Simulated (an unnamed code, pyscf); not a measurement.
H₃C–CH=SiH₂ → silylene (SiH₂) [singlet] + ethylene (H₂C=CH₂), an elimination on the singlet surface: C–Si, C–H broken, C–H formed. Optimised with ωB97X-D3(BJ)/def2-SVP in PySCF. Wave-function energies: unnamed code, frozen core, RHF or UHF references. In kcal/mol, from the reactant's lowest minimum found.

| level | barrier | reaction energy |
|---|---|---|
| ωB97M-D3(BJ)/def2-TZVP | 58.49 | +35.68 |
| r²SCAN/def2-TZVP | 52.20 | +44.09 |
| CCSD(T)/cc-pV(D+d)Z | 58.73 | +33.92 |
| CCSDT(Q)/cc-pV(D+d)Z | [?] | [?] |
| CCSD(T)/cc-pV(T+d)Z | 57.79 | +36.17 |
| CCSD(T)/cc-pV(Q+d)Z | [?] | +37.78 |

Question: Fill in the missing entries.

Answer: 
- CCSDT(Q)/cc-pV(D+d)Z, barrier: 58.07
- CCSDT(Q)/cc-pV(D+d)Z, reaction energy: +34.09
- CCSD(T)/cc-pV(Q+d)Z, barrier: 57.97

In cc-pV(D+d)Z, going from CCSD(T) to CCSDT(Q) shifts the barrier by -0.66 and the reaction energy by +0.17 kcal/mol. With HF in the quadruple-zeta basis and the correlation energy extrapolated as X⁻³ from X = 3, 4, CCSD(T) gives 58.11 and +38.70; adding the double-zeta shift gives ΔE‡ = 57.44 and ΔE = +38.87 kcal/mol, without core correlation, relativity or geometry relaxation at these levels. On the product side the descent ends in a bound adduct (not fully relaxed), 16.79 kcal/mol under the separated species and 37.14 kcal/mol under the saddle at ωB97X-D3(BJ)/def2-TZVP. At ωB97X-D3(BJ)/def2-TZVP the barrier from the zero used here is 61.03 kcal/mol. H₃C–CH=SiH₂ lies 19.03 kcal/mol over its isomer H₂C=CH–SiH₃ (electronic energy, ωB97M-D3(BJ)/def2-TZVP). This is the saddle that the search found; another between the same sides may lie lower. A restricted solution here is unstable towards spin polarisation, so biradical character is likely and single-reference numbers are less safe. The largest closed-shell T1 diagnostic is 0.043, which may signal static correlation.
